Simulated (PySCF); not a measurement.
C$_{2}$H$_{6}$O, triplet, at the geometry of the source list (a higher spin typed on purpose: for a closed-shell molecule this is an excited state) (in this run its highest filled SCF level lies above zero, so its values depend strongly on the basis, on diffuse functions most of all). Base run: PySCF with HF/STO-3G.

Here is a job for PySCF.
```python
from pyscf import gto, scf

mol = gto.M(
    atom='''
C     1.166400    0.054900   -0.080300
O    -0.035400    0.252900   -0.778300
C    -1.170100   -0.028400   -0.001100
H     1.269100   -0.987300    0.248000
H     1.227500    0.706800    0.800500
H     1.971500    0.299500   -0.769600
H    -1.176000   -1.074500    0.331000
H    -2.035400    0.156600   -0.633700
H    -1.217600    0.619600    0.883400
''',
    basis='sto-3g',
    charge=0,
    spin=2,
    verbose=5,
)

mf = scf.UHF(mol)
mf.kernel()
mf.analyze()
```

Variants of this job, named by their change:

```csv
change,basis functions,E (Eh),HOMO (eV),dipole (D)
base,21,-151.76792,1.75,0.03
basis = x2c-TZVPall; relativity = none,129,-153.85878,-1.77,0.70
basis = jorge-DZP-DKH; relativity = spin-free X2C; nucleus = Gaussian (with nucmod='G'),75,-153.89286,-1.42,0.62
basis = jorge-DZP-DKH; relativity = spin-free X2C,75,-153.89288,-1.42,0.62
basis = jorge-DZP-DKH; relativity = none,75,-153.80705,-1.41,0.63
basis = x2c-SVPall; relativity = spin-free X2C,72,-153.74000,-1.20,1.37
basis = x2c-TZVPall; relativity = spin-free X2C,129,-153.94505,-1.77,0.69
basis = x2c-SVPall; relativity = spin-free X2C; nucleus = Gaussian (with nucmod='G'),72,-153.73999,-1.20,1.37
basis = x2c-SVPall; relativity = none,72,-153.65747,-1.19,1.37
basis = x2c-TZVPall; relativity = spin-free X2C; nucleus = Gaussian (with nucmod='G'),129,-153.94503,-1.77,0.69
```

Total energies compare only within one method and basis.

Open shells are given as the SCF converged; they aren't shown to be the lowest states, and a large step between rows can be another state.

Basis sets contracted for a relativistic Hamiltonian are a mismatch without it, so the rows without relativity aren't non-relativistic limits. No row has spin-orbit coupling; sets with core potentials leave out the core electrons.
